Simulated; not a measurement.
Starting geometry of a relaxation: SiH3, start shape: T-shaped.

```xyz
4

Si    -0.3418     0.0000     0.0000
H     -0.3418     0.0000     1.3671
H     -0.3418     0.0000    -1.3671
H      1.0253     0.0000     0.0000
```
Charge 0, spin multiplicity 2.

Method: PBE/def2-TZVP, unrestricted.

After 7 energy evaluations the energy has fallen by 1.83 eV and the intended bonds are there, in a shape that is trigonal planar. The end point (D3h): first-order saddle, 637i cm⁻¹. The lowest imaginary mode moves mainly H2, H3, H4.
Pushed off the saddle, the structure relaxes by a further 0.181 eV and now the bonds are those of the previous point, in a shape that is pyramidal, angles summing to 334° (now against before: sorted bond angles differing by up to 9°). The end point (C3v): minimum.

Final distances Si1–H2 1.496 Å, Si1–H3 1.496 Å, Si1–H4 1.496 Å; angles at Si1 111, 111, 111°.

At the end point <S²> = 0.75. Bonds are judged by distance (1.2 times the sum of covalent radii, 1.32 for bridging hydrogen, 1.5 where pieces are held stiffly; atoms across a flat four-ring of two O, N, S or halogen bridges, and doubly bridged s-block atoms, are not joined).
